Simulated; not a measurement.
**What each rung costs, and what it gives**

The pair of NH4⁺ (SMILES [NH4+], atoms 1–5) and OCS (SMILES O=C=S, atoms 6–8), both closed shells, in one local arrangement (a lower one may exist), relaxed at PBE0-D4/def2-TZVP:

```tsv
atom	x (Å)	y (Å)	z (Å)
N1	0.0105	0.0082	-1.4233
H2	0.9549	0.3968	-1.4567
H3	-0.2689	-0.1614	-0.4298
H4	-0.0095	-0.8743	-1.9382
H5	-0.6418	0.6668	-1.8536
O6	0.9338	0.5531	3.0272
C7	0.0934	0.0526	2.4374
S8	-1.0724	-0.6419	1.6371
```

Interaction energies are counterpoise-corrected; the time is that of the whole pair.

Computed with an electronic-structure code (basis: as named in each row); correlated methods freeze the cores. B3LYP uses VWN-RPA correlation. Extrapolation: Hartree–Fock as exp(−7.88 √X), correlation as X^−2.97.

Times are rough, for one single point on 4 threads of a shared host (Intel Xeon Platinum 8488C).

The estimate by CCSD(T) at an estimated basis limit (MP2 extrapolated from triple and quadruple zeta, plus CCSD(T) − MP2 in triple zeta) is -27.2 kJ/mol.

```tsv
method	basis	time (s)	interaction energy (kJ/mol)	method less estimate
HF	STO-3G	under 1	-24.1	3.1
PBE-D4	STO-3G	under 1	-48.8	-21.6
SPW92	def2-SVP	under 1	-39.6	-12.4
PBE-D4	def2-SVP	under 1	-33.6	-6.3
B3LYP-D4	6-31G	under 1	-23.5	3.8
PBE0-D4	def2-SVP	under 1	-29.2	-2.0
revPBE-D4	def2-TZVPPD	1	-33.0	-5.8
PBE-D4	def2-TZVPPD	1	-34.4	-7.2
BLYP-D4	def2-TZVPPD	1	-32.0	-4.8
PBE0-D4	def2-TZVPPD	2	-31.2	-4.0
B3LYP-D4	def2-TZVPPD	2	-30.2	-2.9
CCSD(T)	def2-SVP	2	-18.4	8.8
HSE06-D4	def2-TZVPPD	2	-31.3	-4.0
r2SCAN-D4	def2-TZVPPD	2	-28.8	-1.5
wB97M-V	def2-SVP	2	-27.8	-0.5
B2PLYP	def2-TZVPPD	3	-25.4	1.9
B97M-V	def2-TZVPPD	3	-28.7	-1.5
wB97X-V	def2-TZVPPD	3	-27.5	-0.3
wB97M-V	def2-TZVPPD	4	-27.4	-0.2
MP2	def2-QZVPPD	12	-28.3	-1.0
CCSD(T)	def2-TZVPPD	39	-25.2	2.0
```

The T1 diagnostic stays at or below 0.020.
